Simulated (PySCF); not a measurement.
# HNO (SMILES N=O): CCSD(T)/def2-TZVPPD

Aim: the vertical electron affinity of HNO at CCSD(T)/def2-TZVPPD, from 2 runs. 

The calculation is run with PySCF 2.14.0.

5 further runs of the same task are left out: 5 set aside as unsound or not needed. Runs told in other sessions of the task aren't counted.

## (1) The molecule

HNO: 3 atoms, total charge 0, spin state singlet. SMILES: `N=O`. Geometry: relaxed at GFN2-xTB.

Bond lengths: N1–O2 1.201 Å, N1–H3 1.062 Å. Angles: O2–N1–H3 112.4°.

## (2) The energy at CCSD(T)/def2-TZVPPD

File input.py:

```python
# nitroxyl
from pyscf import gto, scf, cc

molecule = gto.Mole()
molecule.atom = 'N -0.275940 0.297220 -0.114780; O 0.768580 0.418030 0.466150; H -0.492640 -0.715240 -0.351380'
molecule.basis = 'def2-tzvppd'
molecule.verbose = 3
molecule.max_memory = 1860
molecule.spin = 0
molecule.build()

mf = scf.RHF(molecule)
mf.conv_tol = 1e-10
mf.kernel()
if not mf.converged:
    mf = mf.newton().run(mf.mo_coeff, mf.mo_occ)

mycc = cc.CCSD(mf, frozen=2)
mycc.kernel()
e_t = mycc.ccsd_t()
etot = mycc.e_tot + e_t
print('E(%s) = %.9f' % ('CCSD(T)', etot))
```

Started as:

```
$ OMP_NUM_THREADS=1 python input.py
```

The log of the run:

```text
converged SCF energy = -129.843520879392
E(CCSD) = -130.285643933631  E_corr = -0.442123054239384
CCSD(T) correction = -0.0199594472875265
E(CCSD(T)) = -130.305603381
```

Run time: 21 s. Hardware: 1 thread of Arm Neoverse V1, shared host; peak memory 0.5 GiB.

## (3) The doublet anion at the same level

File input.py:

```python
from pyscf import gto, scf, cc

system = gto.Mole()
system.atom = '''
N     -0.521451     0.561664    -0.216903
O      1.452406     0.789962     0.880896
H     -0.930955    -1.351608    -0.664012
'''
system.spin = 1
system.unit = 'bohr'
system.verbose = 3
system.charge = -1
system.max_memory = 1860
system.basis = 'def2-tzvppd'
system.build()

hf = scf.UHF(system)
hf.conv_tol = 1e-10
hf.kernel()
if not hf.converged:
    hf = hf.newton().run(hf.mo_coeff, hf.mo_occ)

mycc = cc.CCSD(hf, frozen=2)
mycc.kernel()
e_t = mycc.ccsd_t()
e_tot = mycc.e_tot + e_t
print(f'total energy: {e_tot:.8f} hartree')
```

Started as:

```
$ OMP_NUM_THREADS=1 python input.py
```

The log of the run:

```text
converged SCF energy = -129.827122098662  <S^2> = 0.77640886  2S+1 = 2.0262368
E(UCCSD) = -130.2753152612145  E_corr = -0.4481931625520598
UCCSD(T) correction = -0.0184167652348088
total energy: -130.29373203 hartree
```

It took 2 min on 1 thread of Arm Neoverse V1, shared host; peak memory 3.3 GiB.

## (4) Results

Level: CCSD(T)/def2-TZVPPD, 2 core orbitals frozen.

| quantity | value |
| --- | --- |
| singlet HNO: total energy | -130.30560 Eh |
| singlet HNO: dipole moment (Hartree–Fock density) | 2.00 D |
| singlet HNO: HOMO energy (Hartree–Fock orbitals) | -11.55 eV |
| singlet HNO: LUMO energy (Hartree–Fock orbitals) | 2.04 eV |
| singlet HNO: HOMO–LUMO gap (Hartree–Fock orbitals) | 13.59 eV |
| singlet HNO: correlation energy (2 core orbitals frozen) | -462.1 mEh |
| singlet HNO: (T) correction | -19.96 mEh |
| singlet HNO: T1 diagnostic | 0.016 |
| doublet anion: total energy | -130.29373 Eh |
| doublet anion: HOMO energy (Hartree–Fock orbitals) (highest over α and β) | -1.24 eV |
| doublet anion: LUMO energy (Hartree–Fock orbitals) (lowest over α and β) | 7.07 eV |
| doublet anion: correlation energy (2 core orbitals frozen) | -466.6 mEh |
| doublet anion: (T) correction | -18.42 mEh |
| doublet anion: ⟨S²⟩ of the reference determinant | 0.776 |
| doublet anion: T1 diagnostic | 0.020 |
| vertical electron affinity (to the doublet anion) | -0.323 eV |

**Reading.** The anion lies 0.32 eV (7.4 kcal/mol) above the neutral: the electron isn't bound at this level, and such a value depends on the basis. Mulliken charges (singlet HNO) of the mean-field density run from -0.26 on O2 to +0.16 on H3; in a basis this large or diffuse they mean little. The triples (singlet HNO) make up 4.3 % of the correlation energy. The triples (doublet anion) make up 3.9 % of the correlation energy.
